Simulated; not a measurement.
Anti-La2O3-type Mg₃Sb₂ was calculated with r²SCAN-D4 (PAW).

Run with plane-wave cutoff 560 eV, 12×12×6 k mesh (along the axes of the cell as run), Fermi–Dirac smearing 0.01 eV, scalar-relativistic PAW data made under PBE.

Cell (relaxed at this level):

Space group P-3m1 (No. 164); a = b = 4.5500 Å, c = 7.2115 Å, α = β = 90.00°, γ = 120.00°

```tsv
atom	site	symmetry	x	y	z
Mg	1a	-3m.	0.0000	0.0000	0.0000
Mg	2d	3m.	0.6667	0.3333	0.3665
Sb	2d	3m.	0.3333	0.6667	0.2281
```

Q: Estimate the band gap, smallest direct gap on the k points sampled and direct gap at Γ that the calculation returns.

A: 
- band gap = 0.59 eV
- smallest direct gap on the k points sampled = 1.78 eV
- direct gap at Γ = 1.82 eV

Spin–orbit coupling is not included; with these elements it can move the gap by several tenths of an eV or more.

The computed numbers hold no vibrational or temperature effects.

Cost on a shared machine: about 14 core-minutes (a rough figure).
